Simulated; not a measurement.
A run for the program: R-CCSD(T)/cc-pVTZ on C3H6 (SMILES C=CC), a point of a torsion scan.

Input:
```yaml
crystal:
  periodic: [false, false, false]
  atoms:
    - {symbol: C, position_ang: [0.65757532, 0.01869046, 1.76834928]}
    - {symbol: C, position_ang: [0.25813520, -0.20002628, 0.52978728]}
    - {symbol: C, position_ang: [-1.13495558, 0.03391283, 0.04085944]}
    - {symbol: H, position_ang: [-0.00575231, 0.43017720, 2.51198188]}
    - {symbol: H, position_ang: [1.66414335, -0.18699624, 2.09010051]}
    - {symbol: H, position_ang: [0.94452677, -0.62149432, -0.19332343]}
    - {symbol: H, position_ang: [-1.61205271, 0.83955201, 0.59438429]}
    - {symbol: H, position_ang: [-1.13253435, 0.29313189, -1.01607467]}
    - {symbol: H, position_ang: [-1.73013303, -0.87168117, 0.16072246]}
basis:
  gaussian:
    orbitals: cc-pVTZ
magnetization: {spin_polarized: false}
correlation: {method: ccsd_t, electrons: outside_noble_gas}
scf: {lower_state_search: off}
```

Question: What total energy does the run end on?

Answer: -117.6804 hartree (reference determinant -117.1150, T1 diagnostic 0.010).

Question: How many basis functions does it have, and what does it roughly cost on one machine?

Answer: 174 functions; around 40 core-seconds (rough).
